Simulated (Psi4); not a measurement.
**PBE0/def2-TZVP run of AlH3 (SMILES [AlH3])**

Aim: the vertical electron affinity of AlH3 at PBE0/def2-TZVP, from 2 runs. Input form: a Python script.

The calculation is run with Psi4 1.11.

4 further runs of the same task are left out: 4 set aside as unsound or not needed. Runs told in other sessions of the task aren't counted.

## 1. The structure to begin with

AlH3: 4 atoms, total charge 0, spin state singlet. SMILES: `[AlH3]`. Geometry: relaxed at PBE0-D4/def2-TZVP.

Bond lengths: Al1–H2 1.586 Å, Al1–H3 1.586 Å, Al1–H4 1.586 Å. Angles: H2–Al1–H3 120.0°, H2–Al1–H4 120.0°, H3–Al1–H4 120.0°.

## 2. The energy at PBE0/def2-TZVP

The input, job.py:

```python
import psi4

psi4.set_memory('1600 MB')
psi4.set_num_threads(1)
psi4.set_output_file('alh3.out', False)

mol = psi4.geometry("""
0 1
Al     0.013700    -0.014800    -0.005100
H      0.633200     0.670900     1.283600
H     -1.340800    -0.832000     0.105100
H      0.749400     0.115700    -1.403900
units angstrom
symmetry c1
""")

psi4.set_options({
    'puream': True,
    'scf_type': 'pk',
    'dft_radial_points': 50,
    'dft_spherical_points': 194,
})

e, wfn = psi4.energy('pbe0/def2-TZVP', molecule=mol, return_wfn=True)
print(f'pbe0/def2-TZVP energy: {e:.10f} Eh')
```

Run with:

```sh
$ python job.py
```

alh3.out:

```text
[...]
  Running in c1 symmetry.
[...]
  Nuclear repulsion =   13.592190814956911
[...]
  Multiplicity = 1
[...]
  Nalpha       = 8
  Nbeta        = 8
[...]
    Number of basis functions: 55
[...]
   @RKS iter   1:  -244.05707753111466   -4.23383e-01   4.12464e-03 DIIS/ADIIS
[...]
   @RKS iter   5:  -244.07871595581685   -1.29859e-07   9.77018e-07 DIIS
[...]
    Orbital Energies [Eh]
    ---------------------
    Doubly Occupied:
       1A    -56.148481     2A     -4.181043     3A     -2.716578
       4A     -2.707215     5A     -2.707215     6A     -0.433461
       7A     -0.315182     8A     -0.315170
[...]
  @RKS Final Energy:  -244.07871595581685
   => Energetics <=
    Nuclear Repulsion Energy =             13.5921908149569113
    One-Electron Energy =                -365.7848463358365620
    Two-Electron Energy =                 122.9318466283980911
    DFT Exchange-Correlation Energy =     -14.8179070633352605
    Empirical Dispersion Energy =           0.0000000000000000
    VV10 Nonlocal Energy =                  0.0000000000000000
    Total Energy =                       -244.0787159558168469
[...]
 Multipole Moments:
 ------------------------------------------------------------------------------------
     Multipole            Electronic (a.u.)      Nuclear  (a.u.)        Total (a.u.)
 ------------------------------------------------------------------------------------
 L = 1.  Multiply by 2.5417464519 to convert [e a0] to [Debye]
 Dipole X            :         -0.0010232            0.0006119           -0.0004113
 Dipole Y            :          0.0014893           -0.0008742            0.0006152
 Dipole Z            :         -0.0001216            0.0000874           -0.0000342
 Magnitude           :                                                    0.0007408
[...]
```

On the terminal:

```text
pbe0/def2-TZVP energy: -244.0787159558 Eh
```

Wall time 2.6 s (1 thread of AMD EPYC 7B13 (Zen 3), shared host); peak memory 0.28 GiB.

## 3. The doublet anion at the same level

The input, alh3.py:

```python
import psi4

psi4.set_memory(1600000000)
psi4.set_num_threads(1)
psi4.set_output_file('psi4.out', False)

m = psi4.geometry("""
-1 2
Al     0.013700    -0.014800    -0.005100
H      0.633200     0.670900     1.283600
H     -1.340800    -0.832000     0.105100
H      0.749400     0.115700    -1.403900
symmetry c1
""")

psi4.set_options({
    'basis': 'def2-TZVP',
    'reference': 'uks',
    'puream': True,
    'scf_type': 'pk',
    'dft_radial_points': 50,
    'dft_spherical_points': 194,
    'maxiter': 100,
})

energy_value, wavefunction = psi4.energy('pbe0', return_wfn=True)
print('E =', round(energy_value, 9))
```

Run with:

```sh
$ python alh3.py
```

psi4.out:

```text
[...]
  Running in c1 symmetry.
[...]
  Nuclear repulsion =   13.592190814956911
[...]
  Multiplicity = 2
[...]
  Nalpha       = 9
  Nbeta        = 8
[...]
    Number of basis functions: 55
[...]
   @UKS iter   1:  -244.00390131769598   -3.70207e-01   5.88596e-03 DIIS/ADIIS
[...]
   @UKS iter   7:  -244.08316022955262   -3.32134e-08   4.54876e-07 DIIS
[...]
   @S^2 Observed:                7.555949601E-01
[...]
    Orbital Energies [Eh]
    ---------------------
    Alpha Occupied:
       1A    -55.895913     2A     -3.930147     3A     -2.464045
       4A     -2.458023     5A     -2.458022     6A     -0.217825
       7A     -0.100609     8A     -0.100599     9A      0.061934
    Alpha Virtual:
      10A      0.220093    11A      0.229474    12A      0.229478
      13A      0.305358    14A      0.336050    15A      0.336054
      16A      0.361250    17A      0.361254    18A      0.401796
      19A      0.451855    20A      0.482299    21A      0.482308
      22A      0.574171    23A      0.678650    24A      0.678662
      25A      0.884083    26A      0.919247    27A      0.923589
[...]
  @UKS Final Energy:  -244.08316022955262
   => Energetics <=
    Nuclear Repulsion Energy =             13.5921908149569113
    One-Electron Energy =                -369.5923207421654979
    Two-Electron Energy =                 126.8671101810125776
    DFT Exchange-Correlation Energy =     -14.9501404833565861
    Empirical Dispersion Energy =           0.0000000000000000
    VV10 Nonlocal Energy =                  0.0000000000000000
    Total Energy =                       -244.0831602295526181
  UHF NO Occupations:
  HONO-2 :    7  A 1.9997028
  HONO-1 :    8  A 1.9977947
[...]
 Multipole Moments:
 ------------------------------------------------------------------------------------
     Multipole            Electronic (a.u.)      Nuclear  (a.u.)        Total (a.u.)
 ------------------------------------------------------------------------------------
 L = 1.  Multiply by 2.5417464519 to convert [e a0] to [Debye]
 Dipole X            :         -0.0003977            0.0006119            0.0002142
 Dipole Y            :          0.0004632           -0.0008742           -0.0004110
 Dipole Z            :          0.0001196            0.0000874            0.0002070
 Magnitude           :                                                    0.0005076
[...]
```

The script printed:

```text
E = -244.08316023
```

It took 3 s on 1 thread of AMD EPYC 7B13 (Zen 3), shared host; peak memory 0.28 GiB.

## 4. Summary of results

Level: PBE0/def2-TZVP.

| quantity | value |
| --- | --- |
| singlet AlH3: total energy | -244.07872 Eh |
| singlet AlH3: dipole moment | 0.00 D |
| singlet AlH3: HOMO energy | -8.58 eV |
| singlet AlH3: LUMO energy | -1.75 eV |
| singlet AlH3: HOMO–LUMO gap | 6.83 eV |
| doublet anion: total energy | -244.08316 Eh |
| doublet anion: HOMO energy (highest over α and β) | 1.69 eV |
| doublet anion: LUMO energy (lowest over α and β) | 4.32 eV |
| doublet anion: ⟨S²⟩ | 0.756 |
| vertical electron affinity (to the doublet anion) | 0.121 eV |

In words: At fixed nuclei the extra electron is bound by 0.12 eV (2.8 kcal/mol). The basis has no diffuse functions, so the error can be as large as this value. The HOMO (doublet anion) lies at positive energy, 1.69 eV, from the functional's self-interaction, a short basis or an electron that isn't bound; only total energies against the neutral tell.
